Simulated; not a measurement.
Born–Oppenheimer molecular dynamics of C₃H₇NS (12 atoms, charge 0, multiplicity 1). It starts from a relaxed structure.

The calculation used RKS PBE0-D4/6-31G.

| Property | Result |
| --- | --- |
| ensemble | NVE (velocity Verlet) |
| time step | 0.5 fs |
| steps asked | 173 |
| starting velocities drawn for | 100 K |
| seed | 824854 |

Frames 5 fs apart, positions in Å, forces in eV/Å.

Velocities at 5.0 fs (Å/ps):

```
C 2.73 0.38 -3.22
N 1.98 -0.66 1.70
C -0.51 2.25 -3.31
C -2.10 -0.13 1.51
S -0.26 -0.13 0.58
H -0.34 1.58 -2.85
H 5.27 -5.05 3.82
H 6.75 -9.89 10.53
H -0.12 -0.35 0.97
H -14.47 -8.62 9.64
H -7.81 -8.00 -5.39
H -9.83 13.84 1.24
```

```xyz
12
Properties=species:S:1:pos:R:3:forces:R:3 time_fs=5.0 energy_less_start_eV=0.038 T=71
C -1.409 -0.312 0.438 -0.34 -0.22 0.51
N -0.434 0.754 0.524 -0.01 0.21 -0.39
C 0.796 0.736 -0.029 -0.24 -0.13 0.17
C 1.177 -0.538 -0.705 0.17 -0.43 0.14
S 1.847 2.062 0.129 0.16 0.18 -0.07
H -2.294 -0.008 0.998 -0.10 0.10 -0.07
H -1.726 -0.575 -0.579 0.21 0.18 0.00
H -1.044 -1.214 0.939 0.09 -0.14 -0.12
H -0.694 1.618 0.980 -0.01 -0.03 0.03
H 2.197 -0.466 -1.088 -0.17 -0.08 0.06
H 0.496 -0.824 -1.516 -0.01 0.23 -0.10
H 1.104 -1.364 0.027 0.26 0.13 -0.16
12
Properties=species:S:1:pos:R:3:forces:R:3 time_fs=10.0 energy_less_start_eV=0.054 T=58
C -1.397 -0.316 0.433 -0.19 -0.38 0.80
N -0.425 0.753 0.528 -0.31 0.23 -0.41
C 0.791 0.746 -0.043 -0.03 -0.20 0.29
C 1.161 -0.541 -0.699 -0.05 -0.09 -0.22
S 1.846 2.062 0.132 0.23 0.27 -0.14
H -2.295 0.004 0.969 -0.01 -0.04 -0.10
H -1.681 -0.585 -0.587 0.11 0.13 -0.12
H -1.027 -1.224 0.946 -0.14 0.20 -0.24
H -0.694 1.611 0.988 0.02 0.01 0.05
H 2.179 -0.510 -1.064 0.17 0.06 -0.12
H 0.484 -0.824 -1.521 0.09 0.19 0.07
H 1.078 -1.326 0.051 0.10 -0.37 0.13
12
Properties=species:S:1:pos:R:3:forces:R:3 time_fs=15.0 energy_less_start_eV=0.066 T=49
C -1.390 -0.324 0.440 -0.14 0.41 -0.47
N -0.421 0.756 0.527 -0.57 0.19 -0.04
C 0.786 0.751 -0.052 0.29 -0.29 0.47
C 1.146 -0.547 -0.695 0.78 -0.32 0.22
S 1.847 2.064 0.133 0.21 0.23 -0.21
H -2.307 0.009 0.921 -0.12 -0.10 0.08
H -1.612 -0.564 -0.611 -0.07 0.01 0.19
H -1.026 -1.224 0.920 0.05 -0.36 0.28
H -0.689 1.603 1.008 0.06 0.00 0.01
H 2.181 -0.540 -1.060 -0.31 0.16 0.04
H 0.480 -0.787 -1.526 -0.12 -0.14 -0.09
H 1.079 -1.346 0.076 -0.06 0.19 -0.48
12
Properties=species:S:1:pos:R:3:forces:R:3 time_fs=20.0 energy_less_start_eV=0.078 T=40
C -1.385 -0.328 0.443 0.01 -0.20 0.07
N -0.426 0.761 0.524 -0.32 0.07 0.16
C 0.786 0.751 -0.051 0.20 -0.39 0.60
C 1.142 -0.557 -0.690 -0.10 0.52 -0.76
S 1.850 2.068 0.133 0.12 0.07 -0.24
H -2.334 -0.010 0.885 0.17 -0.09 0.05
H -1.560 -0.545 -0.611 -0.24 -0.26 -0.13
H -1.028 -1.264 0.933 -0.22 0.62 -0.14
H -0.673 1.598 1.033 -0.03 0.03 0.02
H 2.154 -0.534 -1.061 0.35 0.10 -0.17
H 0.464 -0.774 -1.537 0.20 -0.05 0.24
H 1.066 -1.360 0.031 -0.12 -0.42 0.30
12
Properties=species:S:1:pos:R:3:forces:R:3 time_fs=25.0 energy_less_start_eV=0.073 T=44
C -1.382 -0.331 0.442 -0.49 0.55 -0.81
N -0.437 0.768 0.524 0.12 -0.08 0.07
C 0.790 0.744 -0.039 -0.08 -0.22 0.59
C 1.140 -0.561 -0.695 0.73 -0.10 0.07
S 1.853 2.072 0.132 -0.02 -0.17 -0.20
H -2.338 -0.041 0.867 -0.10 0.21 0.12
H -1.558 -0.576 -0.618 -0.06 -0.08 0.25
H -1.056 -1.224 0.946 0.38 -0.51 0.38
H -0.663 1.597 1.058 -0.10 -0.03 -0.08
H 2.169 -0.509 -1.085 -0.39 -0.12 0.23
H 0.470 -0.777 -1.524 -0.18 -0.01 -0.33
H 1.036 -1.420 0.011 0.22 0.56 -0.30
12
Properties=species:S:1:pos:R:3:forces:R:3 time_fs=30.0 energy_less_start_eV=0.066 T=49
C -1.386 -0.329 0.432 -0.23 -0.55 1.00
N -0.446 0.774 0.524 0.24 -0.37 -0.22
C 0.792 0.732 -0.015 -0.03 0.14 0.16
C 1.147 -0.563 -0.702 -0.62 0.68 -0.67
S 1.857 2.075 0.128 -0.18 -0.42 -0.10
H -2.347 -0.035 0.871 0.17 0.08 -0.05
H -1.575 -0.631 -0.595 0.05 0.01 -0.24
H -1.031 -1.229 1.003 -0.22 0.64 -0.44
H -0.677 1.593 1.068 -0.08 0.04 -0.10
H 2.150 -0.503 -1.082 0.50 -0.02 -0.15
H 0.461 -0.773 -1.553 0.31 0.23 0.30
H 1.046 -1.405 -0.037 0.08 -0.45 0.51
12
Properties=species:S:1:pos:R:3:forces:R:3 time_fs=35.0 energy_less_start_eV=0.074 T=43
C -1.396 -0.332 0.435 -0.24 0.59 -0.24
N -0.451 0.773 0.521 0.12 -0.34 -0.21
C 0.794 0.723 0.012 0.20 0.37 -0.36
C 1.149 -0.555 -0.717 0.99 -0.06 0.87
S 1.859 2.075 0.124 -0.24 -0.50 0.04
H -2.336 -0.007 0.870 -0.23 0.01 0.00
H -1.580 -0.676 -0.597 0.09 0.29 0.23
H -1.028 -1.159 1.006 0.16 -0.85 0.44
H -0.706 1.595 1.052 0.05 0.04 -0.16
H 2.188 -0.505 -1.090 -0.54 0.07 0.21
H 0.487 -0.730 -1.554 -0.33 -0.09 -0.37
H 1.080 -1.430 -0.022 -0.01 0.48 -0.45
12
Properties=species:S:1:pos:R:3:forces:R:3 time_fs=40.0 energy_less_start_eV=0.071 T=46
C -1.409 -0.330 0.441 0.36 -0.36 1.11
N -0.454 0.767 0.515 0.08 -0.13 0.00
C 0.800 0.721 0.031 0.10 0.17 -0.77
C 1.161 -0.546 -0.720 -0.61 0.68 -0.13
S 1.859 2.071 0.120 -0.19 -0.34 0.16
H -2.356 0.019 0.865 0.09 -0.18 -0.09
H -1.569 -0.670 -0.577 -0.07 -0.03 -0.29
H -1.028 -1.193 1.051 -0.51 0.52 -0.47
H -0.727 1.609 1.003 0.07 0.05 -0.05
H 2.170 -0.486 -1.077 0.57 0.19 -0.27
H 0.479 -0.696 -1.589 0.35 0.02 0.51
H 1.106 -1.401 -0.065 -0.23 -0.59 0.29
12
Properties=species:S:1:pos:R:3:forces:R:3 time_fs=45.0 energy_less_start_eV=0.059 T=55
C -1.417 -0.331 0.460 -0.20 0.52 -1.00
N -0.456 0.759 0.509 0.22 0.18 0.30
C 0.807 0.722 0.036 -0.31 -0.13 -0.64
C 1.171 -0.527 -0.721 1.07 -0.29 0.75
S 1.858 2.065 0.118 -0.07 -0.04 0.20
H -2.372 0.016 0.846 -0.10 0.11 0.05
H -1.569 -0.656 -0.586 -0.04 0.04 0.35
H -1.107 -1.178 1.037 0.32 -0.65 0.48
H -0.733 1.630 0.941 0.00 -0.04 0.06
H 2.209 -0.434 -1.096 -0.59 -0.12 0.25
H 0.509 -0.664 -1.562 -0.38 -0.07 -0.51
H 1.092 -1.442 -0.086 0.08 0.50 -0.30
12
Properties=species:S:1:pos:R:3:forces:R:3 time_fs=50.0 energy_less_start_eV=0.083 T=37
C -1.427 -0.327 0.469 -0.05 -0.44 0.36
N -0.454 0.753 0.508 0.13 0.18 0.31
C 0.808 0.721 0.029 -0.46 -0.08 -0.25
C 1.192 -0.511 -0.713 -1.02 -0.04 -0.79
S 1.856 2.059 0.117 0.00 0.19 0.19
H -2.395 0.029 0.835 0.21 0.10 0.06
H -1.581 -0.647 -0.556 -0.06 -0.26 -0.37
H -1.150 -1.228 1.075 0.03 0.75 -0.35
H -0.738 1.643 0.893 -0.01 -0.07 0.18
H 2.187 -0.401 -1.086 0.71 -0.09 -0.19
H 0.503 -0.637 -1.588 0.44 0.11 0.43
H 1.089 -1.422 -0.138 0.08 -0.35 0.42
12
Properties=species:S:1:pos:R:3:forces:R:3 time_fs=55.0 energy_less_start_eV=0.074 T=43
C -1.438 -0.327 0.477 -0.09 0.55 -1.03
N -0.450 0.750 0.511 -0.20 -0.01 0.07
C 0.801 0.719 0.016 -0.09 0.28 0.14
C 1.203 -0.499 -0.716 0.90 -0.78 0.00
S 1.854 2.053 0.117 -0.02 0.28 0.16
H -2.386 0.067 0.841 -0.04 0.03 0.07
H -1.603 -0.678 -0.562 0.06 0.11 0.39
H -1.165 -1.176 1.079 0.31 -0.46 0.43
H -0.744 1.642 0.885 0.06 -0.03 0.17
H 2.242 -0.396 -1.086 -0.60 -0.12 0.33
H 0.553 -0.599 -1.572 -0.36 -0.23 -0.63
H 1.108 -1.434 -0.127 0.06 0.39 -0.11
12
Properties=species:S:1:pos:R:3:forces:R:3 time_fs=60.0 energy_less_start_eV=0.068 T=48
C -1.450 -0.321 0.473 0.59 0.00 0.99
N -0.449 0.748 0.516 -0.30 0.05 -0.22
C 0.792 0.721 0.006 0.23 0.17 0.02
C 1.221 -0.499 -0.723 -1.12 -0.32 -0.58
S 1.853 2.050 0.118 -0.03 0.34 0.16
H -2.378 0.106 0.860 -0.03 -0.21 -0.05
H -1.616 -0.702 -0.525 -0.03 -0.08 -0.42
H -1.134 -1.161 1.134 -0.30 0.37 -0.38
H -0.735 1.631 0.916 0.10 -0.04 0.10
H 2.237 -0.410 -1.041 0.68 0.16 -0.23
H 0.573 -0.604 -1.630 0.41 -0.19 0.50
H 1.134 -1.399 -0.116 -0.20 -0.25 0.10
```

Of the whole run (86 fs, mean temperature of the second half 49 K): The conserved energy stayed within 0.077 meV per atom of its start (net change 0.04 meV per atom), so the integration is sound. The temperature averaged 0.49 of the 100 K drawn at the start: a run that starts near a minimum puts about half its kinetic energy into the potential. A run of 0.086 ps of so small a system gives no equilibrium averages. Limits of this set-up: no polarisation functions.

Time of the run: 9.6 min on 1 thread of Arm Neoverse V2, on a shared host, peak memory 0.24 GiB.
